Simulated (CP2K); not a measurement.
# SiH4S (Si(SH)H3): a chain of runs, part 2 of 2

CP2K 2026.2.

## 5. Energy and forces at GFN2-xTB (run 4)

Input file mol.inp:

```
&GLOBAL
    PROJECT mol
    RUN_TYPE ENERGY_FORCE
    PRINT_LEVEL MEDIUM
&END GLOBAL

&FORCE_EVAL
    METHOD QUICKSTEP
    &DFT
        CHARGE 0
        MULTIPLICITY 1
        &QS
            METHOD XTB
            EPS_DEFAULT 1.0E-10
            &XTB
                GFN_TYPE TBLITE
                &TBLITE
                    METHOD GFN2
                &END TBLITE
                CHECK_ATOMIC_CHARGES F
            &END XTB
        &END QS
        &POISSON
            PERIODIC NONE
            POISSON_SOLVER ANALYTIC
        &END POISSON
        &SCF
            SCF_GUESS ATOMIC
            EPS_SCF 1.0E-06
            MAX_SCF 150
            ADDED_MOS 8
            &DIAGONALIZATION
                ALGORITHM STANDARD
            &END DIAGONALIZATION
            &MIXING
                METHOD DIRECT_P_MIXING
                ALPHA 0.4
            &END MIXING
            &SMEAR ON
                METHOD FERMI_DIRAC
                ELECTRONIC_TEMPERATURE [K] 300
            &END SMEAR
        &END SCF
        &PRINT
            &MOMENTS
                PERIODIC F
                REFERENCE COM
                MAX_MOMENT 1
            &END MOMENTS
            &MO ON
                ENERGIES T
                OCCUPATION_NUMBERS T
                NDIGITS 6
                &EACH
                    QS_SCF 0
                &END EACH
                ADD_LAST NUMERIC
            &END MO
            &HIRSHFELD OFF
            &END HIRSHFELD
        &END PRINT
    &END DFT
    &SUBSYS
        &CELL
            ABC [angstrom] 13.6 12.4 12.9
            PERIODIC NONE
        &END CELL
        &COORD
            Si     1.184086    -0.044607    -0.689904
            S      1.236596    -0.010247     1.456146
            H     -1.056810     0.059910     1.795240
            H      2.588886    -0.050757    -1.055274
            H      0.479646     1.150533    -1.135484
            H      0.481976    -1.255167    -1.097344
        &END COORD
        &TOPOLOGY
            &CENTER_COORDINATES
            &END CENTER_COORDINATES
        &END TOPOLOGY
    &END SUBSYS
    &PRINT
        &FORCES ON
        &END FORCES
    &END PRINT
&END FORCE_EVAL
```

Command:

```console
$ OMP_NUM_THREADS=1 cp2k.psmp mol.inp > mol.out
```

Output:

```text
CP2K| version string:                                       CP2K version 2026.2
[...]
 GLOBAL| Method name                                                        CP2K
[...]
 GLOBAL| Run type                                                   ENERGY_FORCE
[...]
                             - Atoms:                                          6
[...]
                             - Spherical basis functions:                     22
[...]
 Number of electrons:                                                         14
[...]
  *** SCF run converged in    21 steps ***
[...]
  Fermi energy:                                                -0.36510924006195
[...]
 TB_DIPOLE| Moment [Debye]         -0.40780473      -0.01406641      -1.73240906
 TB_DIPOLE| Derivative [a.u.]       0.00000000       0.00000000       0.00000000
[...]
 ENERGY| Total FORCE_EVAL ( QS ) energy [hartree]             -6.942917644733699
 FORCES| Atomic forces [hartree/bohr]
 FORCES|   Atom     x               y               z               |f|
 FORCES|      1 -5.08721739E-03  3.41230818E-05  7.67376807E-03   9.20693551E-03
 FORCES|      2 -4.60731080E-02  1.42573034E-03  1.93893632E-03   4.61359238E-02
 FORCES|      3  4.74319437E-02 -1.50926612E-03 -8.01479034E-03   4.81279964E-02
 FORCES|      4  1.61181739E-03 -2.01720638E-05 -7.95978292E-04   1.79776073E-03
 FORCES|      5  1.07160702E-03 -1.79050880E-04 -3.78199323E-04   1.15040669E-03
 FORCES|      6  1.04495722E-03  2.48635647E-04 -4.23736430E-04   1.15468950E-03
 FORCES| Sum     1.88651178E-17  2.05998413E-18 -2.88939879E-17
 FORCES| Total atomic force                                       3.45687538E-17
[...]
```

Wall time 0.28 s (1 thread of Arm Neoverse V1, shared host).

## 6. Energy and gradient at GFN2-xTB (run 5)

Input file qs.inp:

```
&GLOBAL
  PROJECT qs
  RUN_TYPE ENERGY_FORCE
  PRINT_LEVEL MEDIUM
&END GLOBAL

&FORCE_EVAL
  METHOD Quickstep
  &DFT
    &QS
      METHOD XTB
      EPS_DEFAULT 1.0E-10
      &XTB
        GFN_TYPE TBLITE
        &TBLITE
          METHOD GFN2
        &END TBLITE
        CHECK_ATOMIC_CHARGES F
      &END XTB
    &END QS
    &POISSON
      PERIODIC NONE
      POISSON_SOLVER ANALYTIC
    &END POISSON
    &SCF
      SCF_GUESS ATOMIC
      EPS_SCF 1.0E-06
      MAX_SCF 150
      ADDED_MOS 8
      &DIAGONALIZATION
        ALGORITHM STANDARD
      &END DIAGONALIZATION
      &MIXING
        METHOD DIRECT_P_MIXING
        ALPHA 0.4
      &END MIXING
      &SMEAR ON
        METHOD FERMI_DIRAC
        ELECTRONIC_TEMPERATURE [K] 300
      &END SMEAR
    &END SCF
    &PRINT
      &MOMENTS
        PERIODIC F
        REFERENCE COM
        MAX_MOMENT 1
      &END MOMENTS
      &MO ON
        ENERGIES T
        OCCUPATION_NUMBERS T
        NDIGITS 6
        &EACH
          QS_SCF 0
        &END EACH
        ADD_LAST NUMERIC
      &END MO
      &HIRSHFELD OFF
      &END HIRSHFELD
    &END PRINT
  &END DFT
  &SUBSYS
    &CELL
      ABC 14 12.4 13
      PERIODIC NONE
    &END CELL
    &COORD
      Si     1.511772    -0.054631    -0.738355
      S      1.564282    -0.020271     1.407695
      H     -1.056810     0.059910     1.795240
      H      2.916572    -0.060781    -1.103725
      H      0.807332     1.140509    -1.183935
      H      0.809662    -1.265191    -1.145795
    &END COORD
    &TOPOLOGY
      &CENTER_COORDINATES
      &END CENTER_COORDINATES
    &END TOPOLOGY
  &END SUBSYS
  &PRINT
    &FORCES ON
    &END FORCES
  &END PRINT
&END FORCE_EVAL
```

Command:

```console
$ OMP_NUM_THREADS=1 cp2k.psmp -i qs.inp > qs.out 2>&1
```

Output:

```text
CP2K| version string:                                       CP2K version 2026.2
[...]
 GLOBAL| Method name                                                        CP2K
[...]
 GLOBAL| Run type                                                   ENERGY_FORCE
[...]
                             - Atoms:                                          6
[...]
                             - Spherical basis functions:                     22
[...]
 Number of electrons:                                                         14
[...]
  *** SCF run converged in    27 steps ***
[...]
  Fermi energy:                                                -0.37575613241421
[...]
 TB_DIPOLE| Moment [Debye]         -0.38271233      -0.01442446      -1.78813646
 TB_DIPOLE| Derivative [a.u.]       0.00000000       0.00000000       0.00000000
[...]
 ENERGY| Total FORCE_EVAL ( QS ) energy [hartree]             -6.917387845542905
 FORCES| Atomic forces [hartree/bohr]
 FORCES|   Atom     x               y               z               |f|
 FORCES|      1 -5.02280324E-03  3.02632669E-05  9.23248984E-03   1.05103919E-02
 FORCES|      2 -3.14234786E-02  9.32492737E-04 -2.19588122E-03   3.15139087E-02
 FORCES|      3  3.25191744E-02 -1.04095806E-03 -5.64648584E-03   3.30221607E-02
 FORCES|      4  1.76978198E-03 -1.23688357E-05 -9.38685426E-04   2.00335008E-03
 FORCES|      5  1.08887528E-03 -1.43530578E-04 -2.04996134E-04   1.11726175E-03
 FORCES|      6  1.06845018E-03  2.34101467E-04 -2.46441220E-04   1.12121477E-03
 FORCES| Sum    -3.49113100E-17  1.16551734E-18 -6.96599896E-17
 FORCES| Total atomic force                                       7.79273517E-17
[...]
```

It took 0.3 s on 1 thread of Arm Neoverse V1, shared host.

## 7. Energy and forces at GFN2-xTB (run 6)

Input file molecule.inp:

```
&GLOBAL
 PROJECT molecule
 RUN_TYPE ENERGY_FORCE
 PRINT_LEVEL MEDIUM
&END GLOBAL

&FORCE_EVAL
 METHOD QS
 &DFT
  CHARGE 0
  MULTIPLICITY 1
  # Quickstep
  &QS
   METHOD XTB
   EPS_DEFAULT 1.0E-10
   &XTB
    GFN_TYPE TBLITE
    &TBLITE
     METHOD GFN2
    &END TBLITE
    CHECK_ATOMIC_CHARGES F
   &END XTB
  &END QS
  &POISSON
   PERIODIC NONE
   POISSON_SOLVER ANALYTIC
  &END POISSON
  # self-consistent field
  &SCF
   SCF_GUESS ATOMIC
   EPS_SCF 1.0E-06
   MAX_SCF 150
   ADDED_MOS 8
   &DIAGONALIZATION
    ALGORITHM STANDARD
   &END DIAGONALIZATION
   &MIXING
    METHOD DIRECT_P_MIXING
    ALPHA 0.4
   &END MIXING
   &SMEAR ON
    METHOD FERMI_DIRAC
    ELECTRONIC_TEMPERATURE [K] 300
   &END SMEAR
  &END SCF
  &PRINT
   &MOMENTS
    PERIODIC F
    REFERENCE COM
    MAX_MOMENT 1
   &END MOMENTS
   &MO ON
    ENERGIES T
    OCCUPATION_NUMBERS T
    NDIGITS 6
    &EACH
     QS_SCF 0
    &END EACH
    ADD_LAST NUMERIC
   &END MO
   &HIRSHFELD OFF
   &END HIRSHFELD
  &END PRINT
 &END DFT
 # atoms, cell and kinds
 &SUBSYS
  &CELL
   ABC [angstrom] 14.6 12.4 13.1
   PERIODIC NONE
  &END CELL
  &COORD
   Si     2.167044    -0.074676    -0.835241
   S      2.219554    -0.040316     1.310809
   H     -1.056810     0.059910     1.795240
   H      3.571844    -0.080826    -1.200611
   H      1.462604     1.120464    -1.280821
   H      1.464934    -1.285236    -1.242681
  &END COORD
  &TOPOLOGY
   &CENTER_COORDINATES
   &END CENTER_COORDINATES
  &END TOPOLOGY
 &END SUBSYS
 # extra output
 &PRINT
  &FORCES ON
  &END FORCES
 &END PRINT
&END FORCE_EVAL
```

Command:

```console
$ OMP_NUM_THREADS=1 cp2k.psmp -i molecule.inp -o molecule.out
```

Output:

```text
CP2K| version string:                                       CP2K version 2026.2
[...]
 GLOBAL| Method name                                                        CP2K
[...]
 GLOBAL| Run type                                                   ENERGY_FORCE
[...]
                             - Atoms:                                          6
[...]
                             - Spherical basis functions:                     22
[...]
 Number of electrons:                                                         14
[...]
  *** SCF run converged in    85 steps ***
[...]
  Fermi energy:                                                -0.38798111380774
[...]
 TB_DIPOLE| Moment [Debye]         -0.20558010      -0.02477697      -2.03891734
 TB_DIPOLE| Derivative [a.u.]       0.00000000       0.00000000       0.00000000
[...]
 ENERGY| Total FORCE_EVAL ( QS ) energy [hartree]             -6.893072712468530
 FORCES| Atomic forces [hartree/bohr]
 FORCES|   Atom     x               y               z               |f|
 FORCES|      1 -2.56583699E-03  2.97619460E-07  8.87964872E-03   9.24292600E-03
 FORCES|      2 -1.00396063E-02  1.77878820E-04 -6.14843174E-03   1.17740625E-02
 FORCES|      3  9.49349470E-03 -3.08951789E-04 -1.81163107E-03   9.66974146E-03
 FORCES|      4  1.57856003E-03 -7.13609752E-06 -1.88225524E-03   2.45658045E-03
 FORCES|      5  7.61519998E-04 -1.07364372E-04  4.69065113E-04   9.00811798E-04
 FORCES|      6  7.71868583E-04  2.45275819E-04  4.93604220E-04   9.48465320E-04
 FORCES| Sum    -5.06322415E-17 -4.86806775E-17  2.17924637E-17
 FORCES| Total atomic force                                       7.35414422E-17
[...]
```

Run time: 0.38 s. Hardware: 1 thread of Arm Neoverse V1, shared host.

## 8. Summary of results

This closing draws on all 2 parts.

| quantity | value |
| --- | --- |
| run 1, GFN2-xTB: total energy | -7.03880 Eh |
| run 1, GFN2-xTB: dipole moment (from atomic charges alone) | 2.20 D |
| run 1, GFN2-xTB: HOMO energy | -10.39 eV |
| run 1, GFN2-xTB: LUMO energy | -5.74 eV |
| run 1, GFN2-xTB: HOMO–LUMO gap | 4.65 eV |
| run 1, GFN2-xTB: largest force on an atom | 0.020 eV/Å |
| run 2, GFN2-xTB: total energy | -7.01458 Eh |
| run 2, GFN2-xTB: dipole moment (from atomic charges alone) | 1.99 D |
| run 2, GFN2-xTB: HOMO energy | -10.33 eV |
| run 2, GFN2-xTB: LUMO energy | -6.83 eV |
| run 2, GFN2-xTB: HOMO–LUMO gap | 3.51 eV |
| run 2, GFN2-xTB: largest force on an atom | 2.952 eV/Å |
| run 3, GFN2-xTB: total energy | -6.97704 Eh |
| run 3, GFN2-xTB: dipole moment (from atomic charges alone) | 1.83 D |
| run 3, GFN2-xTB: HOMO energy | -10.32 eV |
| run 3, GFN2-xTB: LUMO energy | -8.57 eV |
| run 3, GFN2-xTB: HOMO–LUMO gap | 1.74 eV |
| run 3, GFN2-xTB: largest force on an atom | 3.068 eV/Å |
| run 4, GFN2-xTB: total energy | -6.94292 Eh |
| run 4, GFN2-xTB: dipole moment (from atomic charges alone) | 1.78 D |
| run 4, GFN2-xTB: HOMO energy | -10.31 eV |
| run 4, GFN2-xTB: LUMO energy | -9.56 eV |
| run 4, GFN2-xTB: HOMO–LUMO gap | 0.75 eV |
| run 4, GFN2-xTB: largest force on an atom | 2.475 eV/Å |
| run 5, GFN2-xTB: total energy | -6.91739 Eh |
| run 5, GFN2-xTB: LUMO energy | -10.12 eV |

What this shows: One bond (run 6, GFN2-xTB) is far stretched, which a spin-restricted single reference describes badly. One bond (run 5, GFN2-xTB) is far stretched, which a spin-restricted single reference describes badly. One bond (run 4, GFN2-xTB) is far stretched, which a spin-restricted single reference describes badly. One bond (run 3, GFN2-xTB) is far stretched, which a spin-restricted single reference describes badly. The dipole (run 1, GFN2-xTB) comes from point charges on the atoms alone, without atomic dipoles, so it is partial. The dipole (run 2, GFN2-xTB) comes from point charges on the atoms alone, without atomic dipoles, so it is partial.
